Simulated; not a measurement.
This script for vertical energies of changing the electron count of CMg (charge +1) with the program, Python API holds a mistake.

`ip.py`:
```python
"""Removing and adding an electron on CMg(+) at fixed geometry."""

import dft


def total_energy(molecule, charge=0, unpaired=0):
    calc = (
        molecule.calculation()
        .basis(gaussian="def2-SVPD")
        .functional("hf")
    )
    if charge:
        calc = calc.charge(charge)
    if unpaired:
        calc = calc.spin("collinear", total=unpaired)
    report = calc.run(threads=1).report()
    if report["published_state_doubts"]:
        print("  doubts:", report["published_state_doubts"])
    return report["free_energy_ev"]

geometry_ang = [
    ("Mg", [0.0, 0.0, 0.0]),
    ("C", [0.0, 0.0, 2.165]),
]
molecule = dft.Crystal.molecule()
for symbol, xyz in geometry_ang:
    molecule = molecule.atom(symbol, xyz)

# total-energy differences at one geometry
parent = total_energy(molecule, 1, 1)
cation = total_energy(molecule, 2, 0)
print(f"E(N)   = {parent:.5f} eV")
print(f"E(N-1) = {cation:.5f} eV  (0 unpaired)")
print(f"vertical ionisation energy {cation - parent:.3f} eV")
anion = total_energy(molecule, 0, 0)
print(f"E(N+1) = {anion:.5f} eV  (0 unpaired)")
print(f"vertical electron affinity {parent - anion:.3f} eV" + ("" if anion < parent else " (unbound in this basis)"))
print(f"fundamental gap IP - EA = {cation + anion - 2 * parent:.3f} eV")
```

```console
$ python ip.py
Traceback (most recent call last):
  File "ip.py", line 30, in <module>
    parent = total_energy(molecule, 1, 1)
  File "ip.py", line 16, in total_energy
    report = calc.run(threads=1).report()
TypeError: 'dict' object is not callable
$ echo $?
1
```

Find the fault and give the corrected script.

The fault: report is a dict, not a method. The correction:

```diff
--- before
+++ after
@@ -15,3 +15,3 @@
         calc = calc.spin("collinear", total=unpaired)
-    report = calc.run(threads=1).report()
+    report = calc.run(threads=1).report
     if report["published_state_doubts"]:
```

With that change:

Output of `python ip.py`:
```text
E(N)   = -6447.58903 eV
E(N-1) = -6432.77345 eV  (0 unpaired)
vertical ionisation energy 14.816 eV
E(N+1) = -6451.73278 eV  (0 unpaired)
vertical electron affinity 4.144 eV
fundamental gap IP - EA = 10.672 eV
```

Total energies depend on the basis set; only differences at equal settings carry meaning. The geometry is a force-field or estimated start, not a minimum of this method, and the basis set is short of its limit. All parts are taken at fixed geometry, without zero-point energy. At an unrelaxed start these energies can be a whole eV from those at the minimum, and a small affinity can change sign. The species is open-shell (spin multiplicity 2). The expectation value of S² is noticeably off S(S+1) in at least one run, so that state is spin-contaminated. Hartree-Fock leaves correlation out, so bond, atomisation and ionisation energies come out well too low. Only the spin states typed were run; another state of an ion can lie lower, by up to an eV or two. The spin state was assumed, and another may lie lower. It ran for 1.4 s on 1 thread of Arm Neoverse V2, on a shared host, peak memory 0.14 GiB.
